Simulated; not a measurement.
Working through vertical and adiabatic energies of changing the electron count of AlF

With the program's Python interface.

Typed at the interpreter:
```pycon
>>> import itertools
>>> import warnings
>>> import dft as az
>>> from ase.data import atomic_numbers, covalent_radii
>>> import numpy as np
>>> warnings.simplefilter('ignore', az.DeckWarning)
>>> alf = (
...     az.Crystal.molecule()
...     .atom('Al', (0.0, 0.0, 0.0))
...     .atom('F', (0.0, 0.0, 1.81))
... )
>>> job = alf.calculation().basis(gaussian='def2-SVP').functional('PBE')
>>> symbols = [site.symbol for site in alf.cartesian_sites]
>>> start = np.array([site.position_ang for site in alf.cartesian_sites], dtype=float)
>>> data = job.relax(force_tolerance=0.01).run(threads=1).report
>>> end = np.array(data['positions_ang'])
>>> minimum = az.Crystal.molecule()
>>> for symbol, place in zip(symbols, end):
...     minimum = minimum.atom(symbol, place.tolist())
...
>>> ion = (
...     minimum.calculation()
...     .basis(gaussian='def2-SVP')
...     .functional('PBE')
...     .charge(1)
...     .spin('collinear', total=1)
... )
>>> vertical = ion.run(threads=1).report
>>> settled = ion.relax(force_tolerance=0.01, max_steps=80).run(threads=1).report
>>> print(f'vertical ionisation energy   {vertical["free_energy_ev"] - data["free_energy_ev"]:.3f} eV')
vertical ionisation energy   9.578 eV
>>> print(f'adiabatic, no zero point     {settled["free_energy_ev"] - data["free_energy_ev"]:.3f} eV')
adiabatic, no zero point     9.544 eV
>>> print(f'relaxation energy of the ion {vertical["free_energy_ev"] - settled["free_energy_ev"]:.3f} eV')
relaxation energy of the ion 0.033 eV
>>> ionised = np.array(settled['positions_ang'])
>>> radius = [covalent_radii[atomic_numbers[s]] for s in symbols]
>>> span = lambda where, i, j: np.linalg.norm(where[i] - where[j])
>>> bonded = [(i, j) for i, j in itertools.combinations(range(len(symbols)), 2) if min(span(end, i, j), span(ionised, i, j)) < 1.2 * (radius[i] + radius[j])]
>>> print('pair        before    after (A)')
pair        before    after (A)
>>> for i, j in bonded:
...     print(f'{symbols[i]}{i}-{symbols[j]}{j}'.ljust(10), f'{span(end, i, j):8.4f} {span(ionised, i, j):8.4f}')
...
Al0-F1       1.6913   1.6440
```

Reading the output:
- The energies are electronic: no zero-point or thermal terms, and the basis set is short of its limit. 
- The spin state was assumed, and another may lie lower.
- Run time: 6.4 s on 1 thread of Arm Neoverse V1 (shared host), peak memory 0.17 GiB.
